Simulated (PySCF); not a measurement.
Dipole moment and polarisability across levels of theory

Compound: N-methylacrylamide, C4H7NO.
Structure used (PBE0-D3(BJ)/def2-SVP), in Å, numbered top down from 1:
```
atom  x, y, z in Å
C1     2.5808   -0.1102    0.4355
C2     1.4511   -0.4001   -0.2099
C3     0.1527    0.1712    0.2561
O4     0.0596    0.9143    1.2166
N5    -0.9305   -0.2069   -0.4735
C6    -2.2467    0.2705   -0.1435
H7     2.5372    0.5523    1.3052
H8     3.5477   -0.5112    0.1234
H9     1.4538   -1.0585   -1.0859
H10   -0.8044   -0.8140   -1.2705
H11   -2.3517    1.3506   -0.3407
H12   -2.4561    0.1134    0.9256
H13   -2.9934   -0.2714   -0.7382
```

PySCF, dipoles from the SCF density, polarisabilities from static response with core orbitals frozen. One conformer (not necessarily the lowest) at the PBE0-D3(BJ)/def2-SVP geometry, without solvent, vibrations or thermal averaging.

**Question.** How do dipole and polarisability depend on functional and basis here?

**Answer.** 

```csv
level,μ (D),α (au),anisotropy (au)
LDA/def2-SVPD,3.687,66.99,43.87
PBE/def2-SVPD,3.611,66.25,43.40
B3LYP/def2-SVPD,3.675,64.07,40.44
PBE0/def2-SVPD,3.671,63.33,39.84
BHandHLYP/def2-SVPD,3.744,61.49,37.48
CAM-B3LYP/def2-SVPD,3.710,62.75,38.28
wB97X-D/def2-SVPD,3.687,62.86,37.97
LC-wPBE/def2-SVPD,3.698,61.02,36.35
HF/def2-SVPD,3.839,59.20,34.56
PBE0/6-31G*,3.532,51.03,44.07
PBE0/def2-SVP,3.557,52.84,42.07
PBE0/6-31+G*,3.724,59.39,39.01
PBE0/aug-cc-pVDZ,3.607,64.93,40.08
PBE0/def2-TZVP,3.641,60.63,41.29
PBE0/def2-TZVPD,3.597,64.78,40.35
```

The anisotropy is √(½[(α1 − α2)² + (α2 − α3)² + (α3 − α1)²]). The dipole runs from 3.53 D (PBE0/6-31G*) to 3.84 D (HF/def2-SVPD). No reference polarisability is at hand; against PBE0 in the largest diffuse basis at hand (def2-TZVPD) the other PBE0 rows deviate by 6-31G* -21%, def2-SVP -18%, 6-31+G* -8%, def2-SVPD -2%, aug-cc-pVDZ 0%, def2-TZVP -6%. In one basis (def2-SVPD) the functionals order the polarisability from HF (lowest) to LDA (highest), a spread of 13%. With PBE0 the polarisability is 54.83 au without diffuse functions (mean of 6-31G*, def2-SVP and def2-TZVP) and 63.11 au with them (mean of 6-31+G*, def2-SVPD, aug-cc-pVDZ and def2-TZVPD).

Run times: 15 timed runs behind this (inputs of 13 atoms) needed 15 s to 5.7 min of wall time each (median 85 s), on one thread of Arm Neoverse V1 (where recorded). For example: TDDFT PBE0/6-31+G*, 15 s; TDDFT PBE0/def2-SVP, 21 s; TDDFT PBE0/def2-TZVPD, 54 s; TDDFT BHandHLYP/def2-SVPD, 98 s; TDDFT PBE/def2-SVPD, 2.2 min; TDDFT LC-wPBE/def2-SVPD, 5.7 min. This isn't a like-for-like benchmark. Some hosts were shared with other jobs, which can slow a run.
